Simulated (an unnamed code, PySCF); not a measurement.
Data sheet of CH3O (SMILES C[O], multiplicity 2)

```csv
quantity,value,level,conditions
dipole moment,2.10 D,"CAM-B3LYP/def2-TZVPD, PySCF",[1]
dipole moment,2.02 D,"M06-2X/def2-TZVPD, PySCF",[2]
dipole moment,2.12 D,"PBE/def2-TZVPD, PySCF",[1]
dipole moment,2.03 D,"PBE0/def2-TZVPD, PySCF",[1]
dipole moment,2.02 D,"r2SCAN/def2-TZVPD, PySCF",[2]
mean static polarisability,20.5 bohr³,"CAM-B3LYP/def2-TZVPD, PySCF",[1]
mean static polarisability,20.2 bohr³,"M06-2X/def2-TZVPD, PySCF",[2]
mean static polarisability,22.0 bohr³,"PBE/def2-TZVPD, PySCF",[1]
mean static polarisability,20.5 bohr³,"PBE0/def2-TZVPD, PySCF",[1]
mean static polarisability,20.9 bohr³,"r2SCAN/def2-TZVPD, PySCF",[2]
adiabatic electron affinity,1.54 eV,"CCSD(T)/CBS(aug-cc-pVTZ,aug-cc-pVQZ) + [CCSDT(Q) - CCSD(T)]/aug-cc-pVDZ + core + X2C, the unnamed code",[3]
atomisation energy,400.8 kcal/mol,"CCSD(T)/CBS(aug-cc-pVTZ,aug-cc-pVQZ) + [CCSDT(Q) - CCSD(T)]/aug-cc-pVDZ + core + X2C, the unnamed code",[4]
```

[1] gas phase, geometry B3LYP-D3(BJ)/def2-TZVP. [2] gas phase, geometry PBE0-D3(BJ)/def2-TZVP. [3] electronic), positive where energy is released. No spin-orbit coupling. [4] electronic, to ground-state atoms. No spin-orbit coupling.

Read each number with its level of theory.

The unnamed code is a first-principles code.
